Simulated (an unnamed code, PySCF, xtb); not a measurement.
Complex: CH4 (SMILES C) (first 5 atoms) with C2H4 (SMILES C=C); geometry from B3LYP-D3(BJ)/def2-TZVP.
(charge 0, multiplicity 1):
```json
[
 {"atom": "C", "x (Å)": "-0.0239", "y (Å)": "0.0088", "z (Å)": "-0.1042"},
 {"atom": "H", "x (Å)": "-0.3670", "y (Å)": "1.0058", "z (Å)": "-0.3776"},
 {"atom": "H", "x (Å)": "0.8961", "y (Å)": "0.0877", "z (Å)": "0.4735"},
 {"atom": "H", "x (Å)": "-0.7879", "y (Å)": "-0.4864", "z (Å)": "0.4934"},
 {"atom": "H", "x (Å)": "0.1627", "y (Å)": "-0.5701", "z (Å)": "-1.0077"},
 {"atom": "C", "x (Å)": "0.2387", "y (Å)": "-0.6317", "z (Å)": "3.7222"},
 {"atom": "C", "x (Å)": "-0.1983", "y (Å)": "0.6168", "z (Å)": "3.6519"},
 {"atom": "H", "x (Å)": "0.4155", "y (Å)": "-1.1210", "z (Å)": "4.6725"},
 {"atom": "H", "x (Å)": "0.4377", "y (Å)": "-1.2153", "z (Å)": "2.8318"},
 {"atom": "H", "x (Å)": "-0.3744", "y (Å)": "1.1046", "z (Å)": "2.7012"},
 {"atom": "H", "x (Å)": "-0.3974", "y (Å)": "1.2013", "z (Å)": "4.5420"}
]
```

```
level                                                     interaction energy (meV)  minus MP2/CBS(aug-cc-pVDZ, aug-cc-pVTZ) + ΔCCSD(T)/aug-cc-pVDZ  cost
--------------------------------------------------------  ------------------------  --------------------------------------------------------------  ----
GFN1-xTB                                                                     -16.4                                                            22.3     -
HF/6-31G*                                                                     23.2                                                            61.9     -
HF/6-31G* (no counterpoise)                                                   13.7                                                            52.3     -
revPBE/def2-TZVPPD                                                            29.3                                                            67.9  ×0.9
r2SCAN-D4/def2-TZVPPD                                                        -34.0                                                             4.6    ×2
B97M-V/def2-TZVPPD                                                           -32.2                                                             6.4    ×3
B3LYP-D4/def2-TZVPPD                                                         -33.0                                                             5.6    ×1
PBE0-D3(BJ)/def2-TZVPPD                                                      -42.7                                                            -4.1    ×1
BHLYP-D4/def2-TZVPPD                                                         -36.2                                                             2.4    ×1
B2PLYP-D4/def2-TZVPPD                                                        -29.7                                                             8.9    ×3
MP2/CBS(aug-cc-pVDZ, aug-cc-pVTZ)                                            -38.5                                                             0.1     -
CCSD/aug-cc-pVDZ                                                             -22.2                                                            16.4     -
CCSD(T)/aug-cc-pVDZ                                                          -29.2                                                             9.4    ×6
MP2/CBS(aug-cc-pVDZ, aug-cc-pVTZ) + ΔCCSD(T)/aug-cc-pVDZ                     -38.6                                                             0.0    ×7
```

 The comparison column counts from a level with limits of its own.

The rows run from -42.7 (PBE0-D3(BJ)/def2-TZVPPD) to 29.3 meV (revPBE/def2-TZVPPD).

Monomers are frozen at their geometry in the pair; levels with a basis set take the counterpoise correction. Rows marked so take none.

Cores are frozen in the correlated methods. CBS: X⁻³ extrapolation of the correlation energy, Hartree–Fock from the larger set. Rows in 6-31G* carry no dispersion term and start afresh at each structure (6-31G* with six Cartesian d functions).

Run with the unnamed code with Gaussian orbitals; PySCF for 6-31G* rows, the dispersion terms; xtb for the GFN methods.

Costs are rough ratios of core time to PBE/def2-TZVPPD (about 7 s over the structures, on one shared machine); a dash marks a level with no comparable run of its own.
